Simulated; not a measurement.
HgO (Pnma, No. 62) was calculated with PBE-D3(BJ) (plane waves, PAW).

Numerical settings: plane-wave cutoff 500 eV, 6×8×12 k mesh (along the axes of the cell as run), Fermi–Dirac smearing 0.05 eV, scalar-relativistic PAW data made under PBE.

Cell (relaxed at this level):

```yaml
crystal:
  lattice:
    - [6.66779, 0.00000, 0.00000]
    - [0.00000, 5.62955, 0.00000]
    - [0.00000, 0.00000, 3.63663]
  atoms:
    - { symbol: Hg, position: [0.61430, 0.75000, 0.74709] }
    - { symbol: Hg, position: [0.38570, 0.25000, 0.25291] }
    - { symbol: Hg, position: [0.88570, 0.25000, 0.24709] }
    - { symbol: Hg, position: [0.11430, 0.75000, 0.75291] }
    - { symbol: O, position: [0.86273, 0.75000, 0.07491] }
    - { symbol: O, position: [0.13727, 0.25000, 0.92509] }
    - { symbol: O, position: [0.63727, 0.25000, 0.57491] }
    - { symbol: O, position: [0.36273, 0.75000, 0.42509] }
```

Task: What does this level give for the band gap?

Result: 
band gap: 1.27 eV (on the SCF k mesh)

Note: the volume lies 6 % above that of the published cell.

Spin–orbit coupling is not included.

The computed numbers hold no vibrational or temperature effects.
